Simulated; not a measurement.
Species: V, charge 1, quintet.

Total energies in hartree. Open shells are spin-unrestricted; no spin-orbit coupling. The -DK rows use spin-free X2C, correlate 3s3p of the metal (1s2s2p frozen) and give its partners the cc-pVXZ-DK valence sets. Open-shell metal atoms are single determinants of the lowest configuration found, not pure terms.

```tsv
species	HF/cc-pwCVTZ-DK	CCSD(T)/cc-pwCVTZ-DK	HF/cc-pwCVQZ-DK	CCSD(T)/cc-pwCVQZ-DK	CCSDT(Q)/cc-pwCVTZ-DK
1: V+ (quintet)	-947.91854	-948.35719	-947.91984	-948.37933	-948.35756
2: V++ (quartet)	-947.43484	-947.82372	-947.43629	-947.84348	-947.82408
```

Task: Work out the second ionisation energy (V++ (quartet) against V+ (quintet)) in eV: take Hartree-Fock from cc-pwCVQZ-DK, extrapolate the CCSD(T) correlation energy as X^-3 (X = 3, 4), and add CCSDT(Q) - CCSD(T) in cc-pwCVTZ-DK. 1 hartree = 27.211 eV.

Result: 
Species 1: correlation (64·(-0.45949) - 27·(-0.43865))/37 = -0.47470; step -0.00037; E1 = -947.91984 + (-0.47470) + (-0.00037) = -948.39491
Species 2: correlation (64·(-0.40719) - 27·(-0.38888))/37 = -0.42055; step -0.00036; E2 = -947.43629 + (-0.42055) + (-0.00036) = -947.85720
-1·E1 +1·E2 = 0.53771 hartree = 14.63 eV. Measured: 14.63 eV (NIST values in pymatgen's periodic table), between the lowest fine-structure levels. The composite differs from it by -0.00 eV; spin-orbit terms and the partners' cores are not in it.
